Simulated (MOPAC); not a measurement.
# C2H3F3O (2,2,2-trifluoroethanol) at PM6

Aim: the vertical ionisation energy of C2H3F3O (2,2,2-trifluoroethanol) at PM6, from 2 runs. 

The results are computed with MOPAC 23.2.5.

11 further runs of the same task are left out: 3 that didn't finish, 8 set aside as unsound or not needed.

## (1) Starting point

C2H3F3O: 9 atoms, total charge 0, spin state singlet. As SMILES, `OCC(F)(F)F`. Geometry: optimised at PM6. This is one conformer, not always the lowest.

Bond lengths: O1–C2 1.416 Å, C2–C3 1.542 Å, C3–F4 1.338 Å, C3–F5 1.344 Å, C3–F6 1.343 Å, O1–H7 0.987 Å, C2–H8 1.115 Å, C2–H9 1.108 Å. Some angles: O1–C2–C3 110.2°, C2–C3–F4 115.1°, C2–C3–F5 114.3°, C2–C3–F6 113.8°, F4–C3–F5 104.2°, F4–C3–F6 104.4°, F5–C3–F6 103.9°, O1–C2–H8 103.3°, O1–C2–H9 111.4°, C3–C2–H8 111.0°.

## (2) The harmonic vibrations at PM6

job.mop

```
PM6 THERMO(200,600,200) FORCE AUX(PRECISION=6) THREADS=1
C2H3F3O

O      0.185146 +1    -1.550730 +1    -0.482315 +1
C      0.210544 +1    -0.525557 +1     0.494095 +1
C     -0.316484 +1     0.794640 +1    -0.104293 +1
F     -1.500445 +1     0.704821 +1    -0.720158 +1
F      0.492690 +1     1.345349 +1    -1.024819 +1
F     -0.485480 +1     1.770605 +1     0.803022 +1
H      0.880285 +1    -1.404347 +1    -1.167672 +1
H     -0.475740 +1    -0.906871 +1     1.285433 +1
H      1.226169 +1    -0.397153 +1     0.918294 +1
```

Run with:

```
$ mopac job.mop
```

job.out:

```text
MOPAC v23.2.5
PM6 CALCULATION RESULTS

 *  PM6        - The PM6 Hamiltonian to be used
 *  FORCE      - FORCE CALCULATION SPECIFIED
 *  THREADS=1  - MULTI-THREADING NOT USED
 *  AUX        - OUTPUT AUXILIARY INFORMATION
 *  THERMO     - THERMODYNAMIC QUANTITIES TO BE CALCULATED
PM6 THERMO(200,600,200) FORCE AUX(PRECISION=6) THREADS=1
 C2H3F3O

   ATOM   CHEMICAL          X               Y               Z
  NUMBER   SYMBOL      (ANGSTROMS)     (ANGSTROMS)     (ANGSTROMS)

     1       O          0.18514600  *  -1.55073000  *  -0.48231500  *
     2       C          0.21054400  *  -0.52555700  *   0.49409500  *
     3       C         -0.31648400  *   0.79464000  *  -0.10429300  *
[... 5 lines of this table left out ...]
     9       H          1.22616900  *  -0.39715300  *   0.91829400  *

          CARTESIAN COORDINATES

    NO.       ATOM           X           Y           Z

     1         O          0.1851     -1.5507     -0.4823
     2         C          0.2105     -0.5256      0.4941
     3         C         -0.3165      0.7946     -0.1043
[... 5 lines of this table left out ...]
     9         H          1.2262     -0.3972      0.9183

           Empirical Formula: C2 H3 O F3  =     9 atoms

      MOLECULAR POINT GROUP   :   C1

      RHF CALCULATION, NO. OF DOUBLY OCCUPIED LEVELS = 19

          HEAT OF FORMATION =    -210.122227 KCALS/MOLE

          CARTESIAN COORDINATE DERIVATIVES

   NUMBER  ATOM         X            Y            Z

     1       O     -0.001712     0.002357     0.000965
     2       C      0.002681     0.005622     0.009206
     3       C     -0.006425    -0.000220    -0.003946
[... 5 lines of this table left out ...]
     9       H      0.000923    -0.004417     0.020558

 DIPOLE           X         Y         Z       TOTAL
 POINT-CHG.     0.321    -2.429    -0.947     2.627
 HYBRID        -0.151     0.501    -0.320     0.614
 SUM            0.170    -1.928    -1.267     2.313

          GRADIENT NORM =   0.04366

          MOLECULAR WEIGHT =  100.04

          ROTATIONAL CONSTANTS IN CM(-1)

          A =    0.18169516   B =    0.09178705   C =    0.09024413

           PRINCIPAL MOMENTS OF INERTIA IN UNITS OF 10**(-40)*GRAM-CM**2

          A =      154.0644   B =      304.9750   C =      310.1892

          ORIENTATION OF MOLECULE IN FORCE CALCULATION

    NO.       ATOM         X         Y         Z

     1          O      -1.6598   -1.2842    0.0119
     2          C      -0.2439   -1.2842    0.0119
     3          C       0.2899    0.1628    0.0119
[... 5 lines of this table left out ...]
     9          H       0.1598   -1.8613   -0.8436

    FIRST DERIVATIVES WILL BE USED IN THE CALCULATION OF SECOND DERIVATIVES

          ESTIMATED TIME TO COMPLETE CALCULATION =        0.21 SECONDS

    FOR POINT-GROUP C1   THERE ARE   1 UNIQUE SYMMETRY FUNCTIONS.

 STEP:   1 TIME =     0.00 SECS, INTEGRAL =      0.00 TIME LEFT: 172799.99
 STEP:   2 TIME =     0.01 SECS, INTEGRAL =      0.01 TIME LEFT: 172799.98
 STEP:   3 TIME =     0.01 SECS, INTEGRAL =      0.02 TIME LEFT: 172799.98
 STEP:   4 TIME =     0.00 SECS, INTEGRAL =      0.02 TIME LEFT: 172799.97
 STEP:   5 TIME =     0.00 SECS, INTEGRAL =      0.03 TIME LEFT: 172799.97
 STEP:   6 TIME =     0.00 SECS, INTEGRAL =      0.03 TIME LEFT: 172799.96
 STEP:   7 TIME =     0.00 SECS, INTEGRAL =      0.04 TIME LEFT: 172799.96
 STEP:   8 TIME =     0.00 SECS, INTEGRAL =      0.04 TIME LEFT: 172799.96
 STEP:   9 TIME =     0.01 SECS, INTEGRAL =      0.05 TIME LEFT: 172799.95
 STEP:  10 TIME =     0.01 SECS, INTEGRAL =      0.05 TIME LEFT: 172799.94
 STEP:  11 TIME =     0.01 SECS, INTEGRAL =      0.06 TIME LEFT: 172799.93
 STEP:  12 TIME =     0.01 SECS, INTEGRAL =      0.07 TIME LEFT: 172799.93
 STEP:  13 TIME =     0.01 SECS, INTEGRAL =      0.08 TIME LEFT: 172799.92
 STEP:  14 TIME =     0.01 SECS, INTEGRAL =      0.09 TIME LEFT: 172799.91
 STEP:  15 TIME =     0.01 SECS, INTEGRAL =      0.09 TIME LEFT: 172799.90
 STEP:  16 TIME =     0.01 SECS, INTEGRAL =      0.10 TIME LEFT: 172799.89
 STEP:  17 TIME =     0.01 SECS, INTEGRAL =      0.11 TIME LEFT: 172799.89
 STEP:  18 TIME =     0.01 SECS, INTEGRAL =      0.12 TIME LEFT: 172799.88
 STEP:  19 TIME =     0.00 SECS, INTEGRAL =      0.12 TIME LEFT: 172799.88
 STEP:  20 TIME =     0.00 SECS, INTEGRAL =      0.12 TIME LEFT: 172799.87
 STEP:  21 TIME =     0.01 SECS, INTEGRAL =      0.13 TIME LEFT: 172799.86
 STEP:  22 TIME =     0.01 SECS, INTEGRAL =      0.14 TIME LEFT: 172799.86
 STEP:  23 TIME =     0.00 SECS, INTEGRAL =      0.14 TIME LEFT: 172799.85
 STEP:  24 TIME =     0.00 SECS, INTEGRAL =      0.15 TIME LEFT: 172799.85
 STEP:  25 TIME =     0.00 SECS, INTEGRAL =      0.15 TIME LEFT: 172799.84
 STEP:  26 TIME =     0.01 SECS, INTEGRAL =      0.16 TIME LEFT: 172799.84
 STEP:  27 TIME =     0.01 SECS, INTEGRAL =      0.17 TIME LEFT: 172799.83

(To convert to Hartree/Bohr^2, multiply by (10^(-21) x N x a0^2)/(4.184 x 627.51) =  0.0642)

           FORCE MATRIX IN MILLIDYNES/ANGSTROM

                  O  1       C  2       C  3       F  4       F  5       F  6
 ------------------------------------------------------------------------------
     O    1   7.798967
     C    2   4.295903  11.610075
     C    3   0.839032   2.813379  15.033095
     F    4   0.064541   0.669529   5.904285   8.110031
[... 4 lines of this table left out ...]
     H    9   0.739549   3.271902   0.615381   0.073662   0.031178   0.030289

                  H  7       H  8       H  9
 ------------------------------------------
     H    7   3.776326
     H    8   0.117716   4.154154
     H    9   0.061257   0.394283   4.121311

          HEAT OF FORMATION =    -210.122227 KCALS/MOLE

[... 34 lines left out ...]
           MASS-WEIGHTED COORDINATE ANALYSIS (NORMAL COORDINATES)
[... 35 lines left out ...]
 TRANSITION DIPOLE   0.3274         C 2 -- C 3         +16.1% (762.4%)      0.0%
[... 7 lines left out ...]
 TRANSITION DIPOLE   0.6931         F 4 -- F 5         +11.8% (112.4%)     22.2%
[... 7 lines left out ...]
 TRANSITION DIPOLE   0.6656         C 2 -- H 9         +12.8% ( 98.9%)     79.4%
[... 7 lines left out ...]
 TRANSITION DIPOLE   0.9181         O 1 -- H 7         +16.1% ( 85.1%)      0.1%
[... 7 lines left out ...]
 TRANSITION DIPOLE   0.8783         O 1 -- C 2         +14.5% ( 75.8%)      8.5%
[... 7 lines left out ...]
 TRANSITION DIPOLE   0.4724         F 4 -- F 5         +16.0% ( 94.5%)      0.3%
[... 8 lines left out ...]
 TRANSITION DIPOLE   1.3294         C 2 -- C 3         +13.5% ( 87.9%)      9.5%
[... 7 lines left out ...]
 TRANSITION DIPOLE   1.0707         O 1 -- C 2         +11.1% ( 81.1%)      0.8%
[... 7 lines left out ...]
 TRANSITION DIPOLE   0.3498         C 2 -- H 9         +15.7% ( 68.4%)      0.0%
[... 5 lines left out ...]
 VIBRATION         10   10A          ATOM PAIR     ENERGY CONTRIBUTION    RADIAL
 FREQUENCY           916.88         C 2 -- H 8         +24.4% ( 79.7%)      4.2%
 TRANSITION DIPOLE   0.3925         C 2 -- H 9         +21.8% ( 75.3%)     36.5%
 TRAVEL (Ang.)       0.2035         C 2 -- C 3         +14.3% ( 61.0%)     53.7%
 REDUCED MASS        1.7766         O 1 -- C 2         +13.1% ( 58.4%)      1.7%
 EFFECTIVE MASS      8.8666
 FORCE CONSTANT      0.8799

 VIBRATION         11   11A          ATOM PAIR     ENERGY CONTRIBUTION    RADIAL
 FREQUENCY          1075.17         C 2 -- H 8         +32.0% ( 69.1%)      0.5%
 TRANSITION DIPOLE   0.6541         C 2 -- H 9         +23.9% ( 59.8%)      1.7%
 TRAVEL (Ang.)       0.3471         O 1 -- H 7         +16.1% ( 49.0%)      0.7%
 REDUCED MASS        0.5207         O 1 -- C 2         +14.1% ( 45.9%)     98.9%
 EFFECTIVE MASS      4.4391
 FORCE CONSTANT      0.3546

 VIBRATION         12   12A          ATOM PAIR     ENERGY CONTRIBUTION    RADIAL
 FREQUENCY          1153.41         O 1 -- C 2         +35.6% ( 81.1%)     96.6%
 TRANSITION DIPOLE   0.7988         C 2 -- H 9         +23.0% ( 65.2%)     81.7%
 TRAVEL (Ang.)       0.1367         C 2 -- H 8         +17.0% ( 56.1%)      0.2%
 REDUCED MASS        3.1287         C 2 -- C 3         +14.1% ( 51.0%)     11.9%
 EFFECTIVE MASS      9.5950
 FORCE CONSTANT      2.4524

 VIBRATION         13   13A          ATOM PAIR     ENERGY CONTRIBUTION    RADIAL
 FREQUENCY          1236.40         C 2 -- H 9         +29.2% ( 64.4%)      2.0%
 TRANSITION DIPOLE   0.6539         C 2 -- H 8         +26.7% ( 61.6%)      1.5%
 TRAVEL (Ang.)       0.2964         C 2 -- C 3         +13.1% ( 43.2%)     75.5%
 REDUCED MASS        0.6206         C 3 -- F 5          +7.7% ( 33.0%)     68.2%
 EFFECTIVE MASS      4.4313
 FORCE CONSTANT      0.5590

 VIBRATION         14   14A          ATOM PAIR     ENERGY CONTRIBUTION    RADIAL
 FREQUENCY          1250.14         C 2 -- H 9         +22.9% ( 61.0%)      1.5%
 TRANSITION DIPOLE   0.5660         C 2 -- H 8         +20.6% ( 57.8%)      1.8%
 TRAVEL (Ang.)       0.2478         C 3 -- F 6         +15.9% ( 50.8%)     99.8%
 REDUCED MASS        0.8788         C 2 -- C 3         +12.2% ( 44.6%)     95.5%
 EFFECTIVE MASS      5.8915
 FORCE CONSTANT      0.8092

 VIBRATION         15   15A          ATOM PAIR     ENERGY CONTRIBUTION    RADIAL
 FREQUENCY          1300.97         C 3 -- F 6         +25.9% ( 80.6%)     77.1%
 TRANSITION DIPOLE   1.2439         C 2 -- C 3         +21.2% ( 72.8%)     78.2%
 TRAVEL (Ang.)       0.1072         C 3 -- F 5         +19.2% ( 69.3%)     28.8%
 REDUCED MASS        4.5100         C 3 -- F 4         +17.0% ( 65.2%)      2.4%
 EFFECTIVE MASS     11.7341
 FORCE CONSTANT      4.4974

 VIBRATION         16   16A          ATOM PAIR     ENERGY CONTRIBUTION    RADIAL
 FREQUENCY          1310.97         C 3 -- F 5         +28.9% ( 83.6%)     97.3%
 TRANSITION DIPOLE   2.0083         C 3 -- F 6         +18.9% ( 67.6%)     35.0%
 TRAVEL (Ang.)       0.1052         C 2 -- C 3         +18.7% ( 67.2%)      1.7%
 REDUCED MASS        4.6477         C 3 -- F 4         +17.5% ( 65.1%)     13.0%
 EFFECTIVE MASS     11.4010
 FORCE CONSTANT      4.7063

 VIBRATION         17   17A          ATOM PAIR     ENERGY CONTRIBUTION    RADIAL
 FREQUENCY          1331.48         C 3 -- F 4         +31.8% ( 87.3%)     99.4%
 TRANSITION DIPOLE   1.8195         C 2 -- C 3         +18.6% ( 66.7%)     21.7%
 TRAVEL (Ang.)       0.0997         C 3 -- F 6         +18.1% ( 65.8%)     14.2%
 REDUCED MASS        5.0963         C 3 -- F 5         +17.6% ( 64.8%)      2.2%
 EFFECTIVE MASS     11.3619
 FORCE CONSTANT      5.3232

 VIBRATION         18   18A          ATOM PAIR     ENERGY CONTRIBUTION    RADIAL
 FREQUENCY          1362.74         O 1 -- H 7         +55.2% ( 74.8%)     14.5%
 TRANSITION DIPOLE   0.1674         C 2 -- H 8         +17.7% ( 42.4%)     18.6%
 TRAVEL (Ang.)       0.2969         O 1 -- C 2          +6.6% ( 25.8%)      9.6%
 REDUCED MASS        0.5614         C 2 -- C 3          +5.6% ( 23.9%)      0.2%
 EFFECTIVE MASS      2.9748
 FORCE CONSTANT      0.6142

 VIBRATION         19   19A          ATOM PAIR     ENERGY CONTRIBUTION    RADIAL
 FREQUENCY          2546.13         O 1 -- H 7         +97.7% ( 99.1%)     98.4%
 TRANSITION DIPOLE   1.1182         C 2 -- H 9          +1.1% ( 10.5%)     91.1%
 TRAVEL (Ang.)       0.1700         C 2 -- H 8          +0.8% (  8.9%)     91.4%
 REDUCED MASS        0.9168         O 1 -- C 2          +0.4% (  6.0%)     11.6%
 EFFECTIVE MASS      1.3167
 FORCE CONSTANT      3.5019

 VIBRATION         20   20A          ATOM PAIR     ENERGY CONTRIBUTION    RADIAL
 FREQUENCY          2646.45         C 2 -- H 9         +54.8% ( 76.5%)     98.4%
 TRANSITION DIPOLE   0.9076         C 2 -- H 8         +41.7% ( 66.7%)     97.6%
 TRAVEL (Ang.)       0.2263         O 1 -- H 7          +1.4% ( 12.4%)     97.8%
 REDUCED MASS        0.4974         O 1 -- C 2          +1.0% ( 10.4%)      2.6%
 EFFECTIVE MASS      1.4794
 FORCE CONSTANT      2.0523

 VIBRATION         21   21A          ATOM PAIR     ENERGY CONTRIBUTION    RADIAL
 FREQUENCY          2707.80         C 2 -- H 8         +56.9% ( 74.3%)     97.0%
 TRANSITION DIPOLE   0.6264         C 2 -- H 9         +42.1% ( 63.9%)     95.5%
 TRAVEL (Ang.)       0.2251         C 2 -- C 3          +0.5% (  6.7%)     26.5%
 REDUCED MASS        0.4914         O 1 -- C 2          +0.5% (  6.7%)     16.4%
 EFFECTIVE MASS      1.2234
 FORCE CONSTANT      2.1230

      SYMMETRY NUMBER FOR POINT-GROUP C1  =  1

          SYSTEM IS A GROUND STATE

 C2H3F3O

          MOLECULE IS NOT LINEAR

          THERE ARE 21 GENUINE VIBRATIONS IN THIS SYSTEM
          THIS THERMODYNAMICS CALCULATION IS LIMITED TO
          MOLECULES WHICH HAVE NO INTERNAL ROTATIONS

                    CALCULATED THERMODYNAMIC PROPERTIES
                                          *
   TEMP. (K)   PARTITION FUNCTION   H.O.F.    ENTHALPY  HEAT CAPACITY ENTROPY
                                   KCAL/MOL   CAL/MOLE    CAL/K/MOL  CAL/K/MOL

 298.00  VIB.     0.2058D+02                  2110.5439    14.6040    13.0927
         ROT.     0.1362D+06                   888.2803     2.9808    26.4731
         INT.     0.2803D+07                  2998.8242    17.5848    39.5658
[... 19 lines of this table left out ...]
         TOT.                     -201.455   13146.7740    33.7975    98.9065

   *: NOTE: HEATS OF FORMATION ARE RELATIVE TO THE
            ELEMENTS IN THEIR STANDARD STATE AT 298K
              (=  Standard Enthalpy of Formation).

            Hvib:  Zero-point energy is not included.
                   frequencies of less than zero cm-1 are not included.
            Hrot = (3/2)RT
            Htra = (3/2)RT + pV = (5/2)RT

            Heat capacity is Cp, not Cv

           FORCE CONSTANT IN CARTESIAN COORDINATES (Millidynes/A)

    ATOM   CHEMICAL       X               Y               Z
   NUMBER   SYMBOL  FORCE CONSTANT  FORCE CONSTANT  FORCE CONSTANT

      1       O        6.584421        0.885831        3.621751
      2       C        7.114438        6.192873        6.754450
      3       C        8.656010        8.751905        8.617940
[... 5 lines of this table left out ...]
      9       H        1.216719        1.637182        2.541303

 *                    *
 * JOB ENDED NORMALLY *
 *                    *

 TOTAL JOB TIME:             0.23 SECONDS

 == MOPAC DONE ==
```

Run time: 0.26 s. Hardware: 1 thread of Intel Xeon Platinum 8259CL at 2.50GHz (Skylake/Cascade Lake), shared host.

(Continued in part 2 of 2.)
